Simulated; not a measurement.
Energy profile

The step: C₂H₅ClO (OCCCl) → C₂H₃Cl (C=CCl) + H₂O; bonds formed: O1–H8; bonds broken: O1–C2, C5–H8 (atoms numbered as in the saddle structure below).

```
9
angstrom
O -0.1716 -1.3992 -0.5341
C -0.0099 0.3600 -0.6257
H -1.0217 0.6531 -0.8893
H 0.7021 0.3951 -1.4428
C 0.4800 0.5303 0.6942
Cl -0.6516 1.1487 1.8941
H 1.4844 0.9035 0.8439
H 0.2839 -0.9376 0.4576
H -1.0957 -1.6539 -0.3981
```

Electronic energies by CCSD(T) at an estimated basis limit (MP2 extrapolated from triple and quadruple zeta, plus CCSD(T) − MP2 in triple zeta), on PBE0-D4/def2-TZVP structures; C$_{2}$H$_{5}$ClO, closed shell; no counterpoise correction. Program: an electronic-structure code. Basis: def2-TZVPP and def2-QZVPP. Cores are frozen in the correlated methods. Extrapolation: Hartree–Fock as exp(−7.88 √X), correlation as X^−2.97.

Give the profile in kcal/mol, counted from the start structure. (An estimate is asked for; the value comes from the calculation.)

By the calculation:
```tsv
point	kcal/mol
start structure	0.00
saddle	73.65
end structure	12.02
separated: H$_{2}$O (O1, H8, H9; singlet) + C$_{2}$H$_{3}$Cl (linked as [CH2][CH][Cl]; C2, H3, H4, C5, Cl6, H7; singlet)	14.43
```

No T1 diagnostic of these runs exceeds 0.017.

For scale, one of the runs: CCSD(T)/def2-TZVPP, 205 basis functions, launched by `dft run in.yaml --threads 4 --pin off --events-out ev --progress --plain --max-ram 9574MiB`. Time: 16 s of wall clock on 4 CPU threads of an Intel Xeon 6975P-C; the host was shared. Peak host memory: 2.9 GiB.
